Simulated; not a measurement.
Input (wB97X-V/def2-TZVPD):

Input:
```yaml
crystal:
  periodic: [false, false, false]
  atoms:
    - {symbol: C, position_ang: [0.00459725, -0.00249754, 0.33487939]}
    - {symbol: C, position_ang: [0.02158522, -0.01172655, 1.57233990]}
    - {symbol: C, position_ang: [-0.01550427, 0.00842296, -1.12938267]}
    - {symbol: H, position_ang: [-0.01786863, 1.02668686, -1.54815061]}
    - {symbol: H, position_ang: [0.85593006, -0.49887077, -1.57152384]}
    - {symbol: H, position_ang: [-0.90213069, -0.49300933, -1.54734531]}
basis:
  gaussian:
    orbitals: def2-TZVPD
hamiltonian:
  xc: {name: wB97X-V}
total_charge: -1
output: {forces: true}
```

Output:

```
Functional definition: wB97X-V
integrals: 0.05 GiB planned
675 factors; their error is unknown
integrals: 0.08 GiB planned
249 factors; integrals over basis functions are off by at most 5.0e-5 eV
mean field: 0.55 GiB planned
mean field evaluation 1: about -3154.7041 eV, gradient 3.1e1 eV
mean field evaluation 2: about -3154.7688 eV, gradient 3.3e1 eV
mean field evaluation 4: about -3157.4885 eV, gradient 1.9e0 eV
mean field evaluation 8: about -3157.5037 eV, gradient 1.3e-1 eV
mean field evaluation 16: about -3157.4954 eV, gradient 1.1e-4 eV
mean field -3157.49541439 eV, -116.0358162517 hartree, gradient 3.2e-5 eV, S^2 0.000000; 0 other end points of the search recorded, 0 dependent functions left out
the calculation of the forces begins
reference -3157.49541251 eV, -116.0358161824 hartree; 11, 11 occupied and 127, 127 virtual orbitals, 675 factors
Total energy: -3157.49541251 eV, -116.0358161824 hartree
Atom 0 at     0.004597    -0.002498     0.334879 Å, force     0.005875    -0.003202     0.427979 eV/Å
Atom 1 at     0.021585    -0.011727     1.572340 Å, force    -0.002569     0.001410    -0.187109 eV/Å
Atom 2 at    -0.015504     0.008423    -1.129383 Å, force    -0.005126     0.002718    -0.373406 eV/Å
Atom 3 at    -0.017869     1.026687    -1.548151 Å, force     0.000658     0.014585     0.044287 eV/Å
Atom 4 at     0.855930    -0.498871    -1.571524 Å, force     0.013478    -0.007798     0.043947 eV/Å
Atom 5 at    -0.902131    -0.493009    -1.547345 Å, force    -0.012316    -0.007712     0.044302 eV/Å
Dipole moment:    -0.020831     0.011316    -1.517386 e Å
```
